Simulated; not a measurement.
# SiCN (quartet): from Hartree-Fock to the top rungs at distance N2–Si3 = 3.082 Å, cc-pVDZ

How much of the correlation energy of SiCN (quartet) does each wave-function method recover here?

Program: an electronic-structure code, Gaussian basis. Level of theory: cc-pVDZ, core rule «outside noble gas», up to 7 orbitals frozen. These are calculated values, not measurements.

To be run: UHF; CCSD(T) on ROHF; CCSD(T) on UHF; BCCD(T) on ROHF; CISD; CCSDT(Q) on ROHF; CCSDT(Q) on UHF; CASSCF and MRCISD+Q, 5 electrons in 5 orbitals; CASSCF and NEVPT2, 5 electrons in 5 orbitals; CASSCF and NEVPT2, 11 electrons in 11 orbitals.

25 further runs of the same task are left out: 5 for a known fault of the program, 2 for a mislabelled method, 11 that didn't finish, 7 set aside as unsound or not needed.

### 1 The system

The geometry derives from a PBE0/def2-TZVP stationary point (not a proven minimum). One bond is set to the value named and the two fragments are kept rigid.

3 atoms, charge 0, spin multiplicity 4.

Atoms are counted from 1 here; the program's logs count them from 0.

Bond lengths: C1–N2 1.181 Å.

As a file:

```
C     0.0000    0.0000   -1.8147
N     0.0000    0.0000   -0.6336
Si    0.0000    0.0000    2.4484
```

### 2 UHF

File in.yaml:

```yaml
crystal:
  periodic: [false, false, false]
  atoms:
    - {symbol: C, position_ang: [0.000000, 0.000000, -1.814733]}
    - {symbol: N, position_ang: [0.000000, 0.000000, -0.633633]}
    - {symbol: Si, position_ang: [0.000000, 0.000000, 2.448367]}
basis:
  gaussian: {orbitals: cc-pVDZ}
magnetization: {spin_polarized: true, initial_magnetization: 3}
hamiltonian: {xc: hf}
output: {orbitals: {seedname: orbitals}}
```

Launch:

```sh
$ dft run in.yaml --threads 1 --pin off --events-out ev --progress --plain --max-ram 2393MiB
```

The runs that follow: CCSD(T) on ROHF; CCSD(T) on UHF; BCCD(T) on ROHF; CISD; CCSDT(Q) on ROHF; CCSDT(Q) on UHF; CASSCF and MRCISD+Q, 5 electrons in 5 orbitals; CASSCF and NEVPT2, 5 electrons in 5 orbitals; CASSCF and NEVPT2, 11 electrons in 11 orbitals.

**Question.** What will the summary of the whole plan be? Wanted: RCCSDT(Q) below the RHF energy; RMP2 from RCCSDT(Q); UMP2 from RCCSDT(Q); RCCSD from RCCSDT(Q); RCCSD(T) from RCCSDT(Q); UCCSD(T) from RCCSDT(Q); UCCSDT(Q) from RCCSDT(Q); MRCISD+Q pair from RCCSDT(Q); NEVPT2 valence from RCCSDT(Q).

As calculated:

```
                         quantity          value
   RCCSDT(Q) below the RHF energy    -10.0450 eV
              RMP2 from RCCSDT(Q)  +122.8 kJ/mol
              UMP2 from RCCSDT(Q)  +209.4 kJ/mol
             RCCSD from RCCSDT(Q)   +48.9 kJ/mol
          RCCSD(T) from RCCSDT(Q)    +8.2 kJ/mol
          UCCSD(T) from RCCSDT(Q)   +12.6 kJ/mol
         UCCSDT(Q) from RCCSDT(Q)    -1.0 kJ/mol
     MRCISD+Q pair from RCCSDT(Q)   +30.5 kJ/mol
    NEVPT2 valence from RCCSDT(Q)  +133.3 kJ/mol
levels within 1 kcal/mol (43 meV)      UCCSDT(Q)
                    T1 diagnostic          0.046
   effectively unpaired electrons           3.11
```

In words: RCCSD(T) misses by +8.2 kJ/mol, 0.8 % of the correlation energy. CCSD(T) misses by +8.2 kJ/mol on the restricted determinant and by +12.6 kJ/mol on the unrestricted one; the two need not hold the same state or core. The occupations are near whole numbers, but T1 = 0.046 shows that the orbitals relax strongly. Of the multireference levels listed MRCISD+Q pair comes nearest in total energy (+30.5 kJ/mol), which doesn't show that its space is the better one. These misses are within one basis, not against nature; the frozen cores of restricted and unrestricted runs differ, which can shift their rows.

Time and hardware: 10 timed runs behind this (inputs of 3 atoms) needed 0.84 to 31 s of wall time each (median 8.3 s), on one thread of Intel Xeon 6975P-C. Of these: BCCD(T)/cc-pVDZ, 6 s; CCSD(T)/cc-pVDZ (2 runs), 7.5 to 9 s each; CCSDT(Q)/cc-pVDZ (2 runs), 30 to 31 s each. This isn't a like-for-like benchmark. The hosts were shared with other jobs. The program was a development build.
